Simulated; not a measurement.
## Elastic constant C44 of zinc-blende AgI (metastable phase) at several levels of theory

No measured value is used here.

```
level (code)     value (GPa)  cell (Å³/atom)
---------------  -----------  --------------
LDA            10.8           31.98
PBE            9.31           36.38
PBEsol   (withheld)           33.55
```

**Question.** What belongs in the gaps?

**Answer.** 
- PBEsol, value (GPa): 9.87

Each level is taken at its own relaxed cell. The program's density-functional and Hartree–Fock values are scalar-relativistic unless marked +SOC, with PAW data made under PBE.
